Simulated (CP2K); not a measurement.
# C3H4ClFO (SMILES FC1(Cl)COC1), step by step

We compute a geometry optimisation (GFN1-xTB), then a geometry optimisation (GFN1-xTB), then a structure relaxation (GFN1-xTB), then a structure relaxation (GFN1-xTB), then a structure relaxation (GFN1-xTB), then a structure relaxation (GFN1-xTB) of C3H4ClFO. 

Program for the calculation: CP2K 2026.2.

2 further runs of the same task are left out: 1 that didn't finish, 1 set aside as unsound or not needed.

### Step 1. The system as given

C3H4ClFO has 10 atoms, charge 0, and is taken as a singlet. As SMILES, `FC1(Cl)COC1`. One bond was lengthened or shortened from a relaxed shape. The run starts from this shape.

Bond lengths: F1–C2 1.360 Å, C2–Cl3 1.771 Å, C2–C4 1.528 Å, C4–O5 1.428 Å, C2–C6 1.529 Å, O5–C6 1.428 Å, C4–H7 1.094 Å, C4–H8 1.092 Å, C6–H9 0.984 Å, C6–H10 1.091 Å. Some angles: F1–C2–Cl3 107.6°, F1–C2–C4 114.8°, F1–C2–C6 114.8°, Cl3–C2–C4 116.6°, Cl3–C2–C6 116.6°, C4–C2–C6 85.5°, C2–C4–O5 90.6°, C4–O5–C6 93.2°, C2–C6–O5 90.6°, C2–C4–H7 113.6°.

### Step 2. A structure relaxation at GFN1-xTB (held atoms (9, 6), held value 0.984 angstrom, restraint k 0.5 a.u.) (run 1)

molecule.pdb

```
HETATM    1 F    MOL A   1      -0.409  -1.823   0.498  1.00  0.00           F
HETATM    2 C    MOL A   1       0.207  -0.628   0.295  1.00  0.00           C
HETATM    3 Cl   MOL A   1       1.907  -0.817   0.754  1.00  0.00          CL
HETATM    4 C    MOL A   1      -0.067   0.012  -1.065  1.00  0.00           C
HETATM    5 O    MOL A   1      -0.700   1.124  -0.432  1.00  0.00           O
HETATM    6 C    MOL A   1      -0.528   0.580   0.877  1.00  0.00           C
HETATM    7 H    MOL A   1      -0.758  -0.563  -1.688  1.00  0.00           H
HETATM    8 H    MOL A   1       0.813   0.306  -1.640  1.00  0.00           H
HETATM    9 H    MOL A   1      -1.384   0.351   1.304  1.00  0.00           H
HETATM   10 H    MOL A   1       0.062   1.230   1.525  1.00  0.00           H
END
```

molecule.inp

```
&force_eval
 method QS
 &dft
  # Quickstep
  &qs
   method XTB
   eps_default 1.0E-10
   &xtb
    gfn_type 1
    check_atomic_charges F
   &end xtb
  &end qs
  # no periodic images
  &poisson
   periodic NONE
   poisson_solver ANALYTIC
  &end poisson
  # SCF settings
  &scf
   scf_guess ATOMIC
   eps_scf 1.0E-07
   max_scf 80
   added_mos 4
   &diagonalization
    algorithm STANDARD
   &end diagonalization
   &mixing
    method DIRECT_P_MIXING
    alpha 0.4
   &end mixing
  &end scf
  # extra output
  &print
   &moments
    periodic F
    reference COM
    max_moment 1
   &end moments
   &mulliken OFF
   &end mulliken
   &hirshfeld OFF
   &end hirshfeld
  &end print
 &end dft
 # atoms, cell and kinds
 &subsys
  &cell
   abc 11.3 11.1 11.2
   periodic NONE
  &end cell
  &topology
   coord_file_name molecule.pdb
   coord_file_format PDB
   conn_file_format OFF
   &center_coordinates
   &end center_coordinates
  &end topology
  &colvar
   &distance
    atoms 9 6
   &end distance
  &end colvar
 &end subsys
&end force_eval
&motion
 &geo_opt
  optimizer BFGS
  max_iter 100
  max_force 0.001
  rms_force 6.7E-04
 &end geo_opt
 &constraint
  &collective
   colvar 1
   intermolecular T
   target [angstrom] 0.9840
   &restraint
    k 0.5
   &end restraint
  &end collective
 &end constraint
 &print
  &trajectory
   &each
    geo_opt 1
   &end each
  &end trajectory
  &forces ON
   &each
    geo_opt 1
   &end each
  &end forces
  &restart OFF
  &end restart
  &restart_history OFF
  &end restart_history
 &end print
&end motion
&global
 project_name molecule
 run_type GEO_OPT
 print_level LOW
&end global
```

Run with:

```sh
OMP_NUM_THREADS=1 cp2k.psmp -i molecule.inp -o molecule.out
```

What it wrote:

```text
CP2K| version string:                                       CP2K version 2026.2
[...]
 GLOBAL| Method name                                                        CP2K
[...]
 GLOBAL| Run type                                                        GEO_OPT
[...]
                             - Atoms:                                         10
[...]
                             - Spherical basis functions:                     37
[...]
 Number of electrons:                                                         36
[...]
     1 P_Mix/Diag. 0.40E+00    0.0     0.73721395       -22.3713248165 -2.24E+01
[...]
  *** SCF run converged in    14 steps ***
[...]
 ENERGY| Total FORCE_EVAL ( QS ) energy [hartree]            -22.563330122694481
[...]
 OPT| Step number                                                              0
[...]
 OPT| Total energy [hartree]                                      -22.5633301227
[...]
 OPT| Step number                                                              6
[...]
 OPT| Total energy [hartree]                                      -22.5669179693
[...]
 OPT| Step number                                                              7
[...]
 OPT| Total energy [hartree]                                      -22.5669196070
[...]
 ***                    GEOMETRY OPTIMIZATION COMPLETED                      ***
[...]
     8 DIIS/Diag.  0.57E-07    0.0     0.00000009       -22.5687999251 -5.68E-14
  *** SCF run converged in     8 steps ***
[...]
 TB_DIPOLE| Moment [Debye]          0.42957771       0.14889881       0.09250807
 TB_DIPOLE| Derivative [a.u.]       0.00000000       0.00000000       0.00000000
 ENERGY| Total FORCE_EVAL ( QS ) energy [hartree]            -22.566919606968579
[...]
```

Wall time 0.54 s (1 thread of Arm Neoverse V1, shared host).

Steps, from the record of the run:

```csv
step,energy from the first frame kept (eV)
1,0.0000
2,-0.1737
3,-0.1746
4,-0.1754
5,-0.1755
6,-0.1756
7,-0.1757
8,-0.1757
```

After the run. Bond lengths: F1–C2 1.355 Å, C2–Cl3 1.754 Å, C2–C4 1.531 Å, C4–O5 1.430 Å, C2–C6 1.535 Å, O5–C6 1.436 Å, C4–H7 1.096 Å, C4–H8 1.094 Å, C6–H9 1.016 Å, C6–H10 1.096 Å. Some angles: F1–C2–Cl3 108.5°, F1–C2–C4 113.2°, F1–C2–C6 113.0°, Cl3–C2–C4 117.4°, Cl3–C2–C6 117.5°, C4–C2–C6 86.1°, C2–C4–O5 90.2°, C4–O5–C6 93.8°, C2–C6–O5 89.8°, C2–C4–H7 113.9°.

### Step 3. A geometry optimisation at GFN1-xTB (held atoms (9, 6), held value 1.0387 angstrom, restraint k 0.5 a.u.) (run 2)

molecule.pdb

```
HETATM    1 F    MOL A   1      -0.361  -1.810   0.474  1.00  0.00           F
HETATM    2 C    MOL A   1       0.255  -0.615   0.271  1.00  0.00           C
HETATM    3 Cl   MOL A   1       1.954  -0.805   0.730  1.00  0.00          CL
HETATM    4 C    MOL A   1      -0.019   0.025  -1.089  1.00  0.00           C
HETATM    5 O    MOL A   1      -0.653   1.137  -0.456  1.00  0.00           O
HETATM    6 C    MOL A   1      -0.480   0.592   0.853  1.00  0.00           C
HETATM    7 H    MOL A   1      -0.710  -0.550  -1.712  1.00  0.00           H
HETATM    8 H    MOL A   1       0.861   0.318  -1.663  1.00  0.00           H
HETATM    9 H    MOL A   1      -1.384   0.351   1.304  1.00  0.00           H
HETATM   10 H    MOL A   1       0.110   1.242   1.501  1.00  0.00           H
END
```

calc.inp

```
&GLOBAL
 PROJECT_NAME calc
 RUN_TYPE GEO_OPT
 PRINT_LEVEL LOW
&END
&FORCE_EVAL
 METHOD Quickstep
 &DFT
  CHARGE 0
  MULTIPLICITY 1
  &QS
   METHOD XTB
   EPS_DEFAULT 1.0E-10
   &XTB
    GFN_TYPE 1
    CHECK_ATOMIC_CHARGES F
   &END
  &END
  &POISSON
   PERIODIC NONE
   POISSON_SOLVER ANALYTIC
  &END
  ! self-consistent field
  &SCF
   SCF_GUESS ATOMIC
   EPS_SCF 1.0E-07
   MAX_SCF 80
   ADDED_MOS 4
   &DIAGONALIZATION
    ALGORITHM STANDARD
   &END
   &MIXING
    METHOD DIRECT_P_MIXING
    ALPHA 0.4
   &END
  &END
  ! extra output
  &PRINT
   &MOMENTS
    PERIODIC F
    REFERENCE COM
    MAX_MOMENT 1
   &END
   &MULLIKEN OFF
   &END
   &HIRSHFELD OFF
   &END
  &END
 &END
 &SUBSYS
  &CELL
   ABC [angstrom] 11.3 11.1 11.2
   PERIODIC NONE
  &END
  &TOPOLOGY
   COORD_FILE_NAME molecule.pdb
   COORD_FILE_FORMAT PDB
   CONN_FILE_FORMAT OFF
   &CENTER_COORDINATES
   &END
  &END
  &COLVAR
   &DISTANCE
    ATOMS 9 6
   &END
  &END
 &END
&END
! ionic moves
&MOTION
 &GEO_OPT
  OPTIMIZER BFGS
  MAX_ITER 100
  MAX_FORCE 0.001
  RMS_FORCE 6.7E-04
 &END
 &CONSTRAINT
  &COLLECTIVE
   COLVAR 1
   INTERMOLECULAR T
   TARGET [angstrom] 1.0387
   &RESTRAINT
    K 0.5
   &END
  &END
 &END
 &PRINT
  &TRAJECTORY
   &EACH
    GEO_OPT 1
   &END
  &END
  &FORCES ON
   &EACH
    GEO_OPT 1
   &END
  &END
  &RESTART OFF
  &END
  &RESTART_HISTORY OFF
  &END
 &END
&END
```

Run with:

```sh
OMP_NUM_THREADS=1 cp2k.psmp -i calc.inp -o calc.out
```

What it wrote:

```text
CP2K| version string:                                       CP2K version 2026.2
[...]
 GLOBAL| Method name                                                        CP2K
[...]
 GLOBAL| Run type                                                        GEO_OPT
[...]
                             - Atoms:                                         10
[...]
                             - Spherical basis functions:                     37
[...]
 Number of electrons:                                                         36
[...]
     1 P_Mix/Diag. 0.40E+00    0.0     0.73774713       -22.3780177383 -2.24E+01
[...]
  *** SCF run converged in    14 steps ***
[...]
 ENERGY| Total FORCE_EVAL ( QS ) energy [hartree]            -22.570487136572797
[...]
 OPT| Step number                                                              0
[...]
 OPT| Total energy [hartree]                                      -22.5704871366
[...]
 OPT| Step number                                                              7
[...]
 OPT| Total energy [hartree]                                      -22.5715080040
[...]
 OPT| Step number                                                              8
[...]
 OPT| Total energy [hartree]                                      -22.5715087672
[...]
 ***                    GEOMETRY OPTIMIZATION COMPLETED                      ***
[...]
     8 DIIS/Diag.  0.15E-07    0.0     0.00000001       -22.5719155113 -1.24E-13
  *** SCF run converged in     8 steps ***
[...]
 TB_DIPOLE| Moment [Debye]          0.44066478       0.15518255       0.07819645
 TB_DIPOLE| Derivative [a.u.]       0.00000000       0.00000000       0.00000000
 ENERGY| Total FORCE_EVAL ( QS ) energy [hartree]            -22.571508767217615
[...]
```

Wall time 0.56 s (1 thread of Arm Neoverse V1, shared host).

The path in brief:

```csv
step,energy from the first frame kept (eV)
1,0.0000
2,-0.0437
3,-0.0443
4,-0.0449
5,-0.0451
6,-0.0451
7,-0.0452
8,-0.0452
9,-0.0452
```

After the run. Bond lengths: F1–C2 1.355 Å, C2–Cl3 1.755 Å, C2–C4 1.532 Å, C4–O5 1.430 Å, C2–C6 1.533 Å, O5–C6 1.433 Å, C4–H7 1.095 Å, C4–H8 1.094 Å, C6–H9 1.054 Å, C6–H10 1.095 Å. Some angles: F1–C2–Cl3 108.5°, F1–C2–C4 113.1°, F1–C2–C6 113.0°, Cl3–C2–C4 117.5°, Cl3–C2–C6 117.5°, C4–C2–C6 86.0°, C2–C4–O5 90.2°, C4–O5–C6 93.8°, C2–C6–O5 90.0°, C2–C4–H7 113.9°.

### Step 4. A geometry optimisation at GFN1-xTB (held atoms (9, 6), held value 1.0934 angstrom, restraint k 0.5 a.u.) (run 3)

molecule.pdb

```
HETATM    1 F    MOL A   1      -0.314  -1.797   0.451  1.00  0.00           F
HETATM    2 C    MOL A   1       0.302  -0.602   0.248  1.00  0.00           C
HETATM    3 Cl   MOL A   1       2.002  -0.792   0.706  1.00  0.00          CL
HETATM    4 C    MOL A   1       0.028   0.038  -1.113  1.00  0.00           C
HETATM    5 O    MOL A   1      -0.605   1.149  -0.479  1.00  0.00           O
HETATM    6 C    MOL A   1      -0.433   0.605   0.829  1.00  0.00           C
HETATM    7 H    MOL A   1      -0.662  -0.537  -1.736  1.00  0.00           H
HETATM    8 H    MOL A   1       0.909   0.331  -1.687  1.00  0.00           H
HETATM    9 H    MOL A   1      -1.384   0.351   1.304  1.00  0.00           H
HETATM   10 H    MOL A   1       0.158   1.255   1.477  1.00  0.00           H
END
```

qs.inp

```
&GLOBAL
 PROJECT_NAME qs
 RUN_TYPE GEO_OPT
 PRINT_LEVEL LOW
&END GLOBAL

&FORCE_EVAL
 METHOD QUICKSTEP
 &DFT
  &QS
   METHOD XTB
   EPS_DEFAULT 1.0E-10
   &XTB
    GFN_TYPE 1
    CHECK_ATOMIC_CHARGES F
   &END XTB
  &END QS
  # cluster boundary conditions
  &POISSON
   PERIODIC NONE
   POISSON_SOLVER ANALYTIC
  &END POISSON
  &SCF
   SCF_GUESS ATOMIC
   EPS_SCF 1.0E-07
   MAX_SCF 80
   ADDED_MOS 4
   &DIAGONALIZATION
    ALGORITHM STANDARD
   &END DIAGONALIZATION
   &MIXING
    METHOD DIRECT_P_MIXING
    ALPHA 0.4
   &END MIXING
  &END SCF
  &PRINT
   &MOMENTS
    PERIODIC F
    REFERENCE COM
    MAX_MOMENT 1
   &END MOMENTS
   &MULLIKEN OFF
   &END MULLIKEN
   &HIRSHFELD OFF
   &END HIRSHFELD
  &END PRINT
 &END DFT
 # structure
 &SUBSYS
  # vacuum box
  &CELL
   ABC 11.4 11.1 11.2
   PERIODIC NONE
  &END CELL
  &TOPOLOGY
   COORD_FILE_NAME molecule.pdb
   COORD_FILE_FORMAT PDB
   CONN_FILE_FORMAT OFF
   &CENTER_COORDINATES
   &END CENTER_COORDINATES
  &END TOPOLOGY
  &COLVAR
   &DISTANCE
    ATOMS 9 6
   &END DISTANCE
  &END COLVAR
 &END SUBSYS
&END FORCE_EVAL

# ionic moves
&MOTION
 &GEO_OPT
  OPTIMIZER BFGS
  MAX_ITER 100
  MAX_FORCE 0.001
  RMS_FORCE 6.7E-04
 &END GEO_OPT
 &CONSTRAINT
  &COLLECTIVE
   COLVAR 1
   INTERMOLECULAR T
   TARGET [angstrom] 1.0934
   &RESTRAINT
    K 0.5
   &END RESTRAINT
  &END COLLECTIVE
 &END CONSTRAINT
 # extra output
 &PRINT
  &TRAJECTORY
   &EACH
    GEO_OPT 1
   &END EACH
  &END TRAJECTORY
  &FORCES ON
   &EACH
    GEO_OPT 1
   &END EACH
  &END FORCES
  &RESTART OFF
  &END RESTART
  &RESTART_HISTORY OFF
  &END RESTART_HISTORY
 &END PRINT
&END MOTION
```

Run with:

```sh
OMP_NUM_THREADS=1 cp2k.psmp -i qs.inp -o qs.out
```

What it wrote:

```text
CP2K| version string:                                       CP2K version 2026.2
[...]
 GLOBAL| Method name                                                        CP2K
[...]
 GLOBAL| Run type                                                        GEO_OPT
[...]
                             - Atoms:                                         10
[...]
                             - Spherical basis functions:                     37
[...]
 Number of electrons:                                                         36
[...]
     1 P_Mix/Diag. 0.40E+00    0.0     0.73407207       -22.3803283074 -2.24E+01
[...]
  *** SCF run converged in    14 steps ***
[...]
 ENERGY| Total FORCE_EVAL ( QS ) energy [hartree]            -22.572631444935141
[...]
 OPT| Step number                                                              0
[...]
 OPT| Total energy [hartree]                                      -22.5726314449
[...]
 OPT| Step number                                                              7
[...]
 OPT| Total energy [hartree]                                      -22.5729837715
[...]
 OPT| Step number                                                              8
[...]
 OPT| Total energy [hartree]                                      -22.5729839441
[...]
 ***                    GEOMETRY OPTIMIZATION COMPLETED                      ***
[...]
     7 DIIS/Diag.  0.57E-07    0.0     0.00000003       -22.5729843662 -1.82E-11
  *** SCF run converged in     7 steps ***
[...]
 TB_DIPOLE| Moment [Debye]          0.44418161       0.15488814       0.06070318
 TB_DIPOLE| Derivative [a.u.]       0.00000000       0.00000000       0.00000000
 ENERGY| Total FORCE_EVAL ( QS ) energy [hartree]            -22.572983944062525
[...]
```

Run time: 0.7 s. Hardware: 1 thread of Arm Neoverse V1, shared host.

Steps, from the record of the run:

```
step  energy from the first frame kept (eV)
   1                                 0.0000
   2                                -0.0034
   3                                -0.0040
   4                                -0.0043
   5                                -0.0044
   6                                -0.0045
   7                                -0.0045
   8                                -0.0045
   9                                -0.0045
```

After the run. Bond lengths: F1–C2 1.355 Å, C2–Cl3 1.755 Å, C2–C4 1.532 Å, C4–O5 1.430 Å, C2–C6 1.532 Å, O5–C6 1.431 Å, C4–H7 1.095 Å, C4–H8 1.094 Å, C6–H9 1.094 Å, C6–H10 1.094 Å. Some angles: F1–C2–Cl3 108.5°, F1–C2–C4 113.2°, F1–C2–C6 113.1°, Cl3–C2–C4 117.4°, Cl3–C2–C6 117.4°, C4–C2–C6 85.9°, C2–C4–O5 90.1°, C4–O5–C6 93.7°, C2–C6–O5 90.1°, C2–C4–H7 113.9°.

### Step 5. A geometry optimisation at GFN1-xTB (held atoms (9, 6), held value 1.148 angstrom, restraint k 0.5 a.u.) (run 4)

molecule.pdb

```
HETATM    1 F    MOL A   1      -0.266  -1.785   0.427  1.00  0.00           F
HETATM    2 C    MOL A   1       0.350  -0.590   0.224  1.00  0.00           C
HETATM    3 Cl   MOL A   1       2.049  -0.779   0.682  1.00  0.00          CL
HETATM    4 C    MOL A   1       0.076   0.051  -1.137  1.00  0.00           C
HETATM    5 O    MOL A   1      -0.557   1.162  -0.503  1.00  0.00           O
HETATM    6 C    MOL A   1      -0.385   0.618   0.805  1.00  0.00           C
HETATM    7 H    MOL A   1      -0.615  -0.524  -1.759  1.00  0.00           H
HETATM    8 H    MOL A   1       0.956   0.344  -1.711  1.00  0.00           H
HETATM    9 H    MOL A   1      -1.384   0.351   1.304  1.00  0.00           H
HETATM   10 H    MOL A   1       0.205   1.268   1.453  1.00  0.00           H
END
```

molecule.inp: that of step 2 with these lines changed.

```diff
@@ -1 +1,7 @@
+&global
+ project_name molecule
+ run_type GEO_OPT
+ print_level LOW
+&end global
+
 &force_eval
@@ -31,3 +37,2 @@
   &end scf
-  # extra output
   &print
@@ -46,4 +51,5 @@
  &subsys
+  # box in angstrom
   &cell
-   abc 11.3 11.1 11.2
+   abc 11.4 11.1 11.2
    periodic NONE
@@ -64,2 +70,3 @@
 &end force_eval
+
 &motion
@@ -75,3 +82,3 @@
    intermolecular T
-   target [angstrom] 0.9840
+   target [angstrom] 1.1480
    &restraint
@@ -98,6 +105 @@
 &end motion
-&global
- project_name molecule
- run_type GEO_OPT
- print_level LOW
-&end global
```

Run with:

```sh
OMP_NUM_THREADS=1 cp2k.psmp -i molecule.inp > molecule.out 2>&1
```

What it wrote:

```text
CP2K| version string:                                       CP2K version 2026.2
[...]
 GLOBAL| Method name                                                        CP2K
[...]
 GLOBAL| Run type                                                        GEO_OPT
[...]
                             - Atoms:                                         10
[...]
                             - Spherical basis functions:                     37
[...]
 Number of electrons:                                                         36
[...]
     1 P_Mix/Diag. 0.40E+00    0.0     0.73347192       -22.3785971478 -2.24E+01
[...]
  *** SCF run converged in    14 steps ***
[...]
 ENERGY| Total FORCE_EVAL ( QS ) energy [hartree]            -22.571248485449598
[...]
 OPT| Step number                                                              0
[...]
 OPT| Total energy [hartree]                                      -22.5712484854
[...]
 OPT| Step number                                                              7
[...]
 OPT| Total energy [hartree]                                      -22.5718741934
[...]
 OPT| Step number                                                              8
[...]
 OPT| Total energy [hartree]                                      -22.5718745455
[...]
 ***                    GEOMETRY OPTIMIZATION COMPLETED                      ***
[...]
     8 DIIS/Diag.  0.36E-07    0.0     0.00000006       -22.5721098367 -1.78E-14
  *** SCF run converged in     8 steps ***
[...]
 TB_DIPOLE| Moment [Debye]          0.45235066       0.15269844       0.04079586
 TB_DIPOLE| Derivative [a.u.]       0.00000000       0.00000000       0.00000000
 ENERGY| Total FORCE_EVAL ( QS ) energy [hartree]            -22.571874545505718
[...]
```

Run time: 0.56 s. Hardware: 1 thread of Arm Neoverse V1, shared host.

Steps, from the record of the run:

| step | energy from the first frame kept (eV) |
| --- | --- |
| 1 | 0.0000 |
| 2 | -0.0336 |
| 3 | -0.0344 |
| 4 | -0.0350 |
| 5 | -0.0352 |
| 6 | -0.0353 |
| 7 | -0.0354 |
| 8 | -0.0354 |
| 9 | -0.0354 |

After the run. Bond lengths: F1–C2 1.355 Å, C2–Cl3 1.755 Å, C2–C4 1.532 Å, C4–O5 1.431 Å, C2–C6 1.530 Å, O5–C6 1.428 Å, C4–H7 1.095 Å, C4–H8 1.094 Å, C6–H9 1.137 Å, C6–H10 1.093 Å. Some angles: F1–C2–Cl3 108.5°, F1–C2–C4 113.2°, F1–C2–C6 113.3°, Cl3–C2–C4 117.4°, Cl3–C2–C6 117.4°, C4–C2–C6 85.8°, C2–C4–O5 90.1°, C4–O5–C6 93.7°, C2–C6–O5 90.3°, C2–C4–H7 114.0°.

[end of part 1 of 2]
